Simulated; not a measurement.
# One shape, several levels: [AlH4]− (SMILES [AlH4-])

Wanted: a comparison of 6 runs (BLYP/6-31G, HSE06/3-21G, HSE06/6-31G, PBE0/3-21G, UMP2/3-21G, CCSD/6-31G) of [AlH4]−. 

Program for the calculation: unnamed code.

2 further runs of the same task are left out: 2 set aside as unsound or not needed.

## 1. The system as given

The species is [AlH4]− (5 atoms), meant as a singlet with charge -1. SMILES: `[AlH4-]`. The H2–Al1 distance was set to 2.441 Å, away from the relaxed value. At this shape a bond of the SMILES string is far longer than usual.

Bond lengths: Al1–H3 1.628 Å, Al1–H4 1.628 Å, Al1–H5 1.627 Å. Angles: H3–Al1–H4 109.5°, H3–Al1–H5 109.4°, H4–Al1–H5 109.6°.

## 2. The energy at BLYP/6-31G (run 1)

File molecule.yaml:

```yaml
crystal:
  periodic: [false, false, false]
  atoms:
    - {symbol: Al, position_ang: [-0.721761, 0.252217, -0.279816]}
    - {symbol: H, position_ang: [1.443510, -0.504270, 0.556410]}
    - {symbol: H, position_ang: [-1.904711, -0.352343, 0.660394]}
    - {symbol: H, position_ang: [-0.925581, -0.264973, -1.809446]}
    - {symbol: H, position_ang: [-0.778411, 1.878007, -0.242486]}
basis:
  gaussian:
    orbitals: 6-31G
total_charge: -1
magnetization:
  spin_polarized: false
  initial_magnetization: 0
hamiltonian:
  xc: {name: BLYP}
accuracy: high
```

Launch:

```sh
dft run molecule.yaml --threads 1 --pin off --max-ram 2610MiB --events-out events.jsonl --progress --plain --runs-dir runs
```

Log:

```text
Warning: RAYON_NUM_THREADS=1 ignored (pool sized by the plan → 1); use --threads N
Functional definition: BLYP
  name "BLYP"
  parameter beta = 0.0042
  parameter a = 0.04918
  parameter b = 0.132
  parameter c = 0.2533
  parameter d = 0.349
  exchange = b88_x(beta = beta)
  correlation = lyp_c(a = a, b = b, c = c, d = d)
480 factors; integrals over basis functions are off by at most 3.3e-9 eV
mean field evaluation 1: about -6658.6222 eV, gradient 1.5e1 eV
mean field evaluation 2: about -6657.0439 eV, gradient 2.0e1 eV
mean field evaluation 4: about -6659.8478 eV, gradient 7.4e-1 eV
mean field evaluation 8: about -6659.8480 eV, gradient 8.9e-4 eV
mean field evaluation 16: about -6659.8480 eV, gradient 3.4e-8 eV
mean field -6659.84797051 eV, -244.7448987090 hartree, gradient 3.4e-8 eV, S^2 0.000000; 0 other end points of the search recorded, 0 dependent functions left out
reference -6659.84802283 eV, -244.7449006318 hartree; 9, 9 occupied and 12, 12 virtual orbitals, 480 factors
Total energy: -6659.84802283 eV, -244.7449006318 hartree
```

Run time: 0.99 s. Hardware: 1 thread of Arm Neoverse V1, shared host.

## 3. A single-point energy at HSE06/3-21G (run 2)

File run.yaml:

```yaml
crystal:
  periodic: [false, false, false]
  atoms:
    - {symbol: Al, position_ang: [-0.721761, 0.252217, -0.279816]}
    - {symbol: H, position_ang: [1.443510, -0.504270, 0.556410]}
    - {symbol: H, position_ang: [-1.904711, -0.352343, 0.660394]}
    - {symbol: H, position_ang: [-0.925581, -0.264973, -1.809446]}
    - {symbol: H, position_ang: [-0.778411, 1.878007, -0.242486]}
basis:
  gaussian: {orbitals: 3-21G.json}
total_charge: -1
hamiltonian: {xc: hse06}
accuracy: high
```

The basis set 3-21G is read from a file made from the Basis Set Exchange's data (not shown).

Launch:

```sh
dft run run.yaml --threads 1 --pin off --max-ram 2610MiB --events-out events.jsonl --progress --plain --runs-dir runs
```

Log:

```text
Warning: RAYON_NUM_THREADS=1 ignored (pool sized by the plan → 1); use --threads N
Functional definition: HSE06
  name "HSE06"
  parameter a = 0.25
  parameter omega = 0.11/bohr
  exchange = pbe_x - a*pbe_x_sr(omega) + a*exact_x_sr(omega)
  correlation = pbe_c
421 factors; integrals over basis functions are off by at most 2.4e-9 eV
83 factors; integrals over basis functions are off by at most 8.6e-10 eV
mean field evaluation 1: about -6619.9842 eV, gradient 9.7e0 eV
mean field evaluation 2: about -6619.8707 eV, gradient 9.7e0 eV
mean field evaluation 4: about -6620.5001 eV, gradient 1.8e-1 eV
mean field evaluation 8: about -6620.4972 eV, gradient 3.0e-3 eV
mean field evaluation 16: about -6620.4972 eV, gradient 1.8e-8 eV
mean field -6620.49719587 eV, -243.2987844139 hartree, gradient 1.8e-8 eV, S^2 0.000000; 0 other end points of the search recorded, 0 dependent functions left out
reference -6620.49719959 eV, -243.2987845506 hartree; 9, 9 occupied and 12, 12 virtual orbitals, 421 factors
Total energy: -6620.49719959 eV, -243.2987845506 hartree
```

Run time: 1.1 s. Hardware: 1 thread of Arm Neoverse V1, shared host; peak memory 0.091 GiB.

Runs 3 to 5 aren't shown in full; the table further down has their settings and results.

## 4. The energy at CCSD/6-31G (run 6)

File job.yaml:

```yaml
crystal:
  periodic: [false, false, false]
  atoms:
    - symbol: Al
      position_ang: [-0.721761, 0.252217, -0.279816]
    - symbol: H
      position_ang: [1.443510, -0.504270, 0.556410]
    - symbol: H
      position_ang: [-1.904711, -0.352343, 0.660394]
    - symbol: H
      position_ang: [-0.925581, -0.264973, -1.809446]
    - symbol: H
      position_ang: [-0.778411, 1.878007, -0.242486]
basis:
  gaussian:
    orbitals: 6-31G
total_charge: -1
correlation:
  method: ccsd
  frozen_orbitals: {Al: 5, H: 0}
accuracy: high
scf:
  omitted_lower_state_checks: [cluster_reference, increment]
```

Launch:

```sh
dft run job.yaml --threads 1 --pin off --max-ram 2610MiB --events-out events.jsonl --progress --plain --runs-dir runs
```

Log, cut to the lines that bear on the results:

```text
Warning: RAYON_NUM_THREADS=1 ignored (pool sized by the plan → 1); use --threads N
Functional definition: HF
  name "HF"
[...]
480 factors; integrals over basis functions are off by at most 3.3e-9 eV
[...]
mean field -6643.32241486 eV, -244.1375957403 hartree, gradient 8.6e-9 eV, S^2 0.000000; 0 other end points of the search recorded, 0 dependent functions left out
5 core orbitals not correlated: weight in the atoms' cores, before any rotation towards them, 1.000 or more for the frozen orbitals, at most 0.000 for the correlated occupied ones
reference -6643.32241486 eV, -244.1375957403 hartree; 4, 4 occupied and 12, 12 virtual orbitals, 480 factors
second order -1.53330339 eV of doubles, -0.00000000 eV of singles
cycle   1  -1.96058988 eV  change   -4.3e-1 eV  update   6.8e-2
[...]
cycle  19  -2.23986180 eV  change   2.9e-10 eV  update  8.8e-10
Total energy: -6645.56227666 eV, -244.2199091434 hartree
Checks for a lower state left out: cluster_reference, increment
```

Wall time 0.22 s (1 thread of Arm Neoverse V1, shared host).

## 5. All runs side by side

```csv
run,level,frozen core orbitals,energy (Eh),wall time
1,BLYP/6-31G,–,-244.744901,0.99 s
2,HSE06/3-21G,–,-243.298785,1.1 s
3,HSE06/6-31G,–,-244.624387,1.3 s
4,PBE0/3-21G,–,-243.305955,0.91 s
5,UMP2/3-21G,5,-242.884076,0.14 s
6,CCSD/6-31G,5,-244.219909,0.22 s
```

## 6. Outcome

| quantity | value |
| --- | --- |
| run 6: total energy | -244.21991 Eh |
| run 6: correlation energy (5 core orbitals frozen) | -82.3 mEh |
| run 6: T1 diagnostic | 0.021 |

**Reading.** Totals of different functionals can't be ranked against each other. All runs together took 4.7 s, the longest 1.3 s.
